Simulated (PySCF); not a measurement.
Isomers of C4H7NO.

All values: wB97X-D/def2-SVPD (PySCF) at PBE0-D3(BJ)/def2-SVP geometries, gas phase, one conformer each. Core orbitals are frozen in the response; Δα² is half the sum of the squared differences of the principal polarisabilities.

Task: Rank by mean static polarisability, lowest first.
A. `[CH3:1][O:2][CH2:3][CH2:4][C:5]#[N:6]` with C1–O2–C3–C4 -179°, O2–C3–C4–C5 -179° (3-methoxypropionitrile)
B. `[CH2:1]=[CH:2][C:3](=[O:4])[NH:5][CH3:6]` with C1–C2–C3–O4 0°, C2–C3–N5–C6 180°
C. `[CH2:1]=[CH:2][NH:3][C:4]([CH3:5])=[O:6]` with C1–C2–N3–C4 180°, C2–N3–C4–C5 180°
D. 2-methyl-2-oxazoline, `CC1=NCCO1`

Result: D (8.39 Å³), A (8.63 Å³), B (9.32 Å³), C (9.65 Å³).

Task: Rank by polarisability anisotropy Δα, lowest first.
A. `[CH2:1]=[CH:2][C:3](=[O:4])[NH:5][CH3:6]` with C1–C2–C3–O4 0°, C2–C3–N5–C6 180° (N-methylacrylamide)
B. `[CH2:1]=[CH:2][NH:3][C:4]([CH3:5])=[O:6]` with C1–C2–N3–C4 180°, C2–N3–C4–C5 180° (N-vinylacetamide)
C. `[NH2:1][C:2](=[O:3])[CH:4]1[CH2:5][CH2:6]1` with N1–C2–C4–C5 147°
D. `[CH3:1][O:2][CH2:3][CH2:4][C:5]#[N:6]` with C1–O2–C3–C4 -179°, O2–C3–C4–C5 -179° (3-methoxypropionitrile)
E. 2-methyl-2-oxazoline (`CC1=NCCO1`)

Result: C (2.59 Å³), E (3.04 Å³), D (3.87 Å³), A (5.63 Å³), B (6.35 Å³).

Task: Rank by HOMO–LUMO gap, lowest first.
A. `[CH3:1][O:2][CH2:3][CH2:4][C:5]#[N:6]` with C1–O2–C3–C4 -179°, O2–C3–C4–C5 -179°
B. `[CH2:1]=[CH:2][NH:3][C:4]([CH3:5])=[O:6]` with C1–C2–N3–C4 180°, C2–N3–C4–C5 180° (N-vinylacetamide)
C. 2-methyl-2-oxazoline (`CC1=NCCO1`)
D. `[CH3:1][C:2](=[O:3])[N:4]1[CH2:5][CH2:6]1` with C1–C2–N4–C5 144° (acetylethylenimine)
E. `[NH2:1][C:2](=[O:3])[CH:4]1[CH2:5][CH2:6]1` with N1–C2–C4–C5 147° (cyclopropanecarboxamide)
F. `[CH2:1]=[CH:2][C:3](=[O:4])[NH:5][CH3:6]` with C1–C2–C3–O4 0°, C2–C3–N5–C6 180°

Result: B (9.95 eV), F (10.09 eV), D (11.08 eV), C (11.31 eV), E (11.67 eV), A (12.06 eV).

All values together:

```json
{"SMILES": "C=CC(=O)NC", "μ (D)": "3.69", "HOMO (eV)": "-9.35", "LUMO (eV)": "0.74", "α (Å³)": "9.32", "Δα (Å³)": "5.63", "ΔSCF removal energy (eV)": "9.59"}
{"SMILES": "CC1=NCCO1", "μ (D)": "1.38", "HOMO (eV)": "-8.97", "LUMO (eV)": "2.34", "α (Å³)": "8.39", "Δα (Å³)": "3.04", "ΔSCF removal energy (eV)": "9.30"}
{"SMILES": "C=CNC(C)=O", "μ (D)": "3.63", "HOMO (eV)": "-8.54", "LUMO (eV)": "1.41", "α (Å³)": "9.65", "Δα (Å³)": "6.35", "ΔSCF removal energy (eV)": "8.79"}
{"SMILES": "CC(=O)N1CC1", "μ (D)": "3.53", "HOMO (eV)": "-9.28", "LUMO (eV)": "1.80", "α (Å³)": "8.60", "Δα (Å³)": "2.84", "ΔSCF removal energy (eV)": "–"}
{"SMILES": "NC(=O)C1CC1", "μ (D)": "3.77", "HOMO (eV)": "-9.40", "LUMO (eV)": "2.26", "α (Å³)": "8.57", "Δα (Å³)": "2.59", "ΔSCF removal energy (eV)": "9.74"}
{"SMILES": "COCCC#N", "μ (D)": "3.95", "HOMO (eV)": "-10.03", "LUMO (eV)": "2.02", "α (Å³)": "8.63", "Δα (Å³)": "3.87", "ΔSCF removal energy (eV)": "10.48"}
```

Conformers: `[CH2:1]=[CH:2][C:3](=[O:4])[NH:5][CH3:6]` with C1–C2–C3–O4 0°, C2–C3–N5–C6 180°; `[CH2:1]=[CH:2][NH:3][C:4]([CH3:5])=[O:6]` with C1–C2–N3–C4 180°, C2–N3–C4–C5 180°; `[CH3:1][C:2](=[O:3])[N:4]1[CH2:5][CH2:6]1` with C1–C2–N4–C5 144°; `[NH2:1][C:2](=[O:3])[CH:4]1[CH2:5][CH2:6]1` with N1–C2–C4–C5 147°; `[CH3:1][O:2][CH2:3][CH2:4][C:5]#[N:6]` with C1–O2–C3–C4 -179°, O2–C3–C4–C5 -179°.

A dash marks a removal energy that wasn't run or isn't settled.

Task: By how much does the ΔSCF value exceed −ε(HOMO) over the species that have both?

Result: By 0.24 to 0.45 eV, 0.32 eV on average, over 5 species.

Run times: 6 timed runs behind this (TDDFT wB97X-D/def2-SVPD; inputs of 13 atoms) needed 36 s to 3.9 min of wall time each (median 63 s), on one thread (processor not recorded).
